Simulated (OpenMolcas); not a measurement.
**SiH2F (SMILES F[SiH2]) at 3 levels**

Aim: a comparison of 3 runs (U-r2SCAN/STO-3G, UPBE/STO-3G, ROMP2/STO-3G) of SiH2F. 

Program for the calculation: OpenMolcas 26.06.

**1. The system as given**

SiH2F: 4 atoms, total charge 0, spin state doublet. SMILES: `F[SiH2]`. The Si2–H3 distance was set to 1.809 Å, away from the relaxed value.

Bond lengths: F1–Si2 1.621 Å, Si2–H4 1.448 Å. Angles: F1–Si2–H4 104.7°. A long bond or contact: Si2–H3 1.809 Å.

**2. The energy at U-r2SCAN/STO-3G (run 1)**

input.xyz

```xyz
4

F      1.480001     0.411709    -0.421818
Si     0.152261    -0.500751    -0.243178
H     -1.219930     0.678520    -0.261640
H      0.410901    -1.296971     0.937712
```

test.input

```
>>> EXPORT MOLCAS_PRINT=2
&GATEWAY
BasLib=$CurrDir
Coord=input.xyz
Basis=STO-3G
Group=NoSym
&SEWARD
GridInput
Grid=UltraFine
End of Grid
&SCF
UHF
Spin=2
KSDFT=2
1.0 MGGA_X_R2SCAN
1.0 MGGA_C_R2SCAN
Thresholds=1e-10 1e-07 1e-07 1e-05
PrOrbitals=1 1
```

The basis set STO-3G is read from a file made from the Basis Set Exchange's data (not shown).

Launch:

```
$ export MOLCAS_MEM=1860
$ pymolcas test.input > test.log
```

Standard output:

```text
--- Start Module: gateway ---
[...]
--- Stop Module: gateway /rc=_RC_ALL_IS_WELL_ ---
--- Start Module: seward ---
[...]
      Basis functions           16
--- Stop Module: seward /rc=_RC_ALL_IS_WELL_ ---
--- Start Module: scf ---
[...]
       Convergence after  15 Iterations
[...]
::    Total KS-DFT energy                            -385.5812190241
[...]
      Total spin, S                                     0.5007213015
[...]
      Total electronic charge=   25.000000
      Total            charge=   -0.000000
[...]
      Dipole Moment (debye):
      Origin of the operator (angstrom)=    0.6442   -0.1390   -0.2885
                   X=  5.0462E-03               Y= -6.5242E-01               Z= -3.7197E-02           Total=  6.5350E-01
      Quadrupole Moment (debye*angstrom):
[...]
--- Stop Module: scf /rc=_RC_ALL_IS_WELL_ ---
[...]
```

It took 11 s on 1 thread of Arm Neoverse N1, shared host; peak memory 0.37 GiB.

**3. The energy at UPBE/STO-3G (run 2)**

input.xyz is that of step 2.

test.input

```
* FH2Si Kohn-Sham DFT

&GATEWAY
  BASLIB
  $CurrDir
  COORD
  input.xyz
  BASIS
  STO-3G
  GROUP
  NoSym

&SEWARD
  GRIDINPUT
  Grid=UltraFine
  End of Grid

&SCF
  UHF
  SPIN
  2
  KSDFT
  PBE
  THRESHOLDS
  1e-10 1e-07 1e-07 1e-05
  PRORBITALS
  1 1
```

The basis set STO-3G is read from a file made from the Basis Set Exchange's data (not shown).

Launch:

```
$ export MOLCAS_MEM=1860
$ pymolcas test.input > test.log
```

Standard output:

```text
--- Start Module: gateway ---
[...]
--- Stop Module: gateway /rc=_RC_ALL_IS_WELL_ ---
--- Start Module: seward ---
[...]
      Basis functions           16
--- Stop Module: seward /rc=_RC_ALL_IS_WELL_ ---
--- Start Module: scf ---
[...]
       Convergence after  15 Iterations
[...]
::    Total KS-DFT energy                            -385.3674604077
[...]
      Total spin, S                                     0.5003505221
[...]
      Total electronic charge=   25.000000
      Total            charge=   -0.000000
[...]
      Dipole Moment (debye):
      Origin of the operator (angstrom)=    0.6442   -0.1390   -0.2885
                   X=  1.4534E-01               Y= -4.9771E-01               Z=  1.1426E-02           Total=  5.1862E-01
      Quadrupole Moment (debye*angstrom):
[...]
--- Stop Module: scf /rc=_RC_ALL_IS_WELL_ ---
[...]
```

It took 8.4 s on 1 thread of Arm Neoverse N1, shared host; peak memory 0.37 GiB.

**4. The energy at ROMP2/STO-3G (run 3)**

input.xyz is that of step 3.

test.input

```
* FH2Si ROMP2

&GATEWAY
 BasLib=$CurrDir
 Coord=input.xyz
 Basis=STO-3G
 Group=NoSym

&SEWARD

&SCF
 UHF
 Spin=2
 Thresholds=1e-10 1e-07 1e-07 1e-05
 PrOrbitals=1 1

&RASSCF
 FileOrb=$Project.UnaOrb
 Spin=2
 Nactel=1 0 0
 Inactive=12
 Ras2=1
 OutOrbitals=Canonical
 OrbListing=Nothing

&CASPT2
 IPEA=0.0
 Frozen=6
```

The basis set STO-3G is read from a file made from the Basis Set Exchange's data (not shown).

Launch:

```
$ export MOLCAS_MEM=1860
$ pymolcas test.input > test.log
```

Standard output:

```text
--- Start Module: gateway ---
[...]
--- Stop Module: gateway /rc=_RC_ALL_IS_WELL_ ---
[...]
      Basis functions           16
[...]
       Convergence after  16 Iterations
[...]
::    Total SCF energy                               -384.7025569360
[...]
      Total spin, S                                     0.5073471979
[...]
--- Start Module: rasscf ---
[...]
      Number of active orbitals                  1
[...]
      Spin quantum number                      0.5
[...]
      Active orbitals                            1
[...]
      Number of CSFs                             1
[...]
      Number of root(s) required                 1
[...]
      Convergence after  8 iterations
[...]
      printout of CI-coefficients larger than  0.05 for root  1
      energy=    -384.701538
      conf/sym  1     Coeff  Weight
             1  u   1.00000 1.00000
      Natural orbitals and occupation numbers for root  1
      sym 1:   1.000000
      ************************************************************************************************************************
      *                                                    Final results                                                     *
[...]
::    RASSCF root number  1 Total energy:   -384.70153779
[...]
      Total electronic charge=   25.000000
      Total            charge=   -0.000000
[...]
      Dipole Moment (debye):
      Origin of the operator (angstrom)=    0.6442   -0.1390   -0.2885
                   X= -7.0096E-01               Y= -1.2361E+00               Z= -2.0232E-01           Total=  1.4353E+00
      Quadrupole Moment (debye*angstrom):
[...]
--- Stop Module: rasscf /rc=_RC_ALL_IS_WELL_ ---
--- Start Module: caspt2 ---
[...]
 ###    WARNING: User changed nr of frozen orbitals.                         ###
 ###############################################################################
[...]
      E2 (Variational):          -0.0566535798
      Total energy:            -384.7581913739
[...]
      Reference weight:           0.96712
[...]
::    CASPT2 Root  1     Total energy:   -384.75819137
[...]
--- Stop Module: caspt2 /rc=_RC_ALL_IS_WELL_ ---
[...]
```

It took 3.9 s on 1 thread of Arm Neoverse N1, shared host; peak memory 0.37 GiB.

**5. All runs side by side**

```
run            level  integration grid  frozen core orbitals  energy (Eh)  dipole moment (D)  HOMO energy (eV)  LUMO energy (eV)  wall time
  1  U-r2SCAN/STO-3G         UltraFine                     –  -385.581219               0.65             -1.60              0.56       11 s
  2      UPBE/STO-3G         UltraFine                     –  -385.367460               0.52             -1.15              0.32      8.4 s
  3     ROMP2/STO-3G                 –                     6  -384.758191                  –                 –                 –      3.9 s
```

**6. Results**

| quantity | value |
| --- | --- |
| run 3: total energy | -384.75819 Eh |

**Reading.** Totals of different functionals can't be ranked against each other. In runs 1, 2, 3 the basis is minimal, so dipoles, gaps and forces are rough. All runs together took 23 s, the longest 11 s.
